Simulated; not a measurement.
The input, for the program:

```yaml
crystal:
  periodic: [false, false, false]
  atoms:
    - {symbol: C, position_ang: [0.000000, 0.000000, 1.662466]}
    - {symbol: Ga, position_ang: [0.000000, 0.000000, -0.352437]}
    - {symbol: H, position_ang: [0.000000, -0.899709, 2.284663]}
    - {symbol: H, position_ang: [0.000000, 0.899710, 2.284663]}
basis:
  gaussian: {orbitals: cc-pVDZ}
total_charge: 1
magnetization: {spin_polarized: true, initial_magnetization: 0}
hamiltonian: {xc: {name: r2SCAN}}
correlation: {method: ccsd, electrons: outside_noble_gas, diis_vectors: 4}
```

```sh
$ dft run in.yaml --threads 1 --pin off --events-out ev --progress --plain --max-ram 2393MiB
```

The program prints:

```
543 factors; integrals over basis functions are off by at most 1.2e-3 eV
mean field evaluation 1: about -53401.3852 eV, gradient 6.6e1 eV
mean field evaluation 2: about -53401.3827 eV, gradient 6.6e1 eV
mean field evaluation 4: about -53423.7142 eV, gradient 2.5e1 eV
mean field evaluation 8: about -53423.9018 eV, gradient 3.1e1 eV
mean field evaluation 16: about -53434.0542 eV, gradient 1.3e-1 eV
mean field evaluation 32: about -53434.9814 eV, gradient 2.9e-6 eV
mean field evaluation 64: about -53432.2380 eV, gradient 3.0e-6 eV
mean field evaluation 96: about -53432.5536 eV, gradient 2.1e0 eV
mean field evaluation 128: about -53434.9812 eV, gradient 1.0e-1 eV
mean field evaluation 160: about -53403.1700 eV, gradient 1.2e1 eV
mean field -53434.98135766 eV, -1963.6993453627 hartree, gradient 1.3e-6 eV, S^2 1.011221; 9 other end points of the search recorded, 0 dependent functions left out
15 core orbitals not correlated: weight in the atoms' cores, before any rotation towards them, 0.997 or more for the frozen orbitals, at most 0.002 for the correlated occupied ones
reference -53385.94214343 eV, -1961.8971874797 hartree; 4, 4 occupied and 32, 32 virtual orbitals, 543 factors
second order -3.90033734 eV of doubles, -0.18536615 eV of singles
cycle   1  -4.50510443 eV  change   -4.2e-1 eV  update   5.8e-2
cycle   2  -4.67738517 eV  change   -1.7e-1 eV  update   2.4e-2
cycle   3  -4.71478039 eV  change   -3.7e-2 eV  update   1.3e-2
cycle   4  -4.72503704 eV  change   -1.0e-2 eV  update   9.7e-3
cycle   5  -4.73208956 eV  change   -7.1e-3 eV  update   7.4e-3
cycle   6  -4.74150981 eV  change   -9.4e-3 eV  update   5.3e-3
cycle   7  -4.74714658 eV  change   -5.6e-3 eV  update   3.0e-3
cycle   8  -4.74917466 eV  change   -2.0e-3 eV  update   1.7e-3
cycle   9  -4.74963585 eV  change   -4.6e-4 eV  update   7.8e-4
cycle  10  -4.74947104 eV  change    1.6e-4 eV  update   3.4e-4
cycle  11  -4.74938450 eV  change    8.7e-5 eV  update   1.6e-4
cycle  12  -4.74933138 eV  change    5.3e-5 eV  update   7.5e-5
cycle  13  -4.74931210 eV  change    1.9e-5 eV  update   3.9e-5
cycle  14  -4.74930059 eV  change    1.2e-5 eV  update   2.0e-5
cycle  15  -4.74929210 eV  change    8.5e-6 eV  update   1.1e-5
cycle  16  -4.74928746 eV  change    4.6e-6 eV  update   5.9e-6
cycle  17  -4.74928328 eV  change    4.2e-6 eV  update   3.6e-6
cycle  18  -4.74928172 eV  change    1.6e-6 eV  update   2.3e-6
WARN: the results are in doubt because among natural orbitals full CI differs from the method by +0.549 eV
Total energy: -53390.69142515 eV, -1962.0717203637 hartree
In doubt: among natural orbitals full CI differs from the method by +0.549 eV
```

Ran on 1 thread of Arm Neoverse N1, shared host: 48 s wall, 0.23 GiB peak host memory.
